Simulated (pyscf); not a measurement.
Structures and frequencies: ωB97X-D3(BJ)/def2-SVP in PySCF. MP2 and CC: frozen core, UHF for open shells. ΔMP2 is the change of the MP2 total energy from the triple- to the quadruple-zeta basis.

Q: PBE/def2-TZVP puts the barrier of `[NH2][NH][AlH2]` → `[NH2][AlH][NH2]` (concerted two-bond exchange; singlet surface; N–N, Al–H broken, Al–N, H–N formed) at 225.3 kJ/mol and the reaction energy at -250.1 kJ/mol, from the reactant's lowest minimum found. What do r²SCAN/def2-TZVP, ωB97M-D3(BJ)/def2-TZVP, CCSD(T)/def2-TZVPP + ΔMP2(QZVPP) give on the same structures?

A: r²SCAN: ΔE‡ = 240.0 kJ/mol, ΔE = -263.5 kJ/mol; ωB97M-D3(BJ): ΔE‡ = 285.7 kJ/mol, ΔE = -262.2 kJ/mol; CCSD(T): ΔE‡ = 266.8 kJ/mol, ΔE = -272.0 kJ/mol. PBE's barrier lies under all of them, by 14.7 to 60.4 kJ/mol. Its reaction energy lies over all of them, by 12.1 to 22.0 kJ/mol. Low barriers are usual for a GGA, whose delocalisation error favours stretched bonds. What is counted as formed (Al–N) is already present as a longer contact within the reactant molecule. From the product side, NH₂• + [H₂N–AlH]• lies, by one bond made or cut, 75.0 kJ/mol under this saddle at ωB97M-D3(BJ). H₂N–NH–AlH₂ is closed by a dative Al–N contact. This is the saddle that the search found; another between the same sides may lie lower. The saddle's closed-shell reference is unstable to symmetry breaking, so treat the barriers with care. The CCSD(T) − MP2 part came from the unnamed code, without density fitting, on the same reference. The largest closed-shell T1 diagnostic is 0.055, which may signal static correlation.
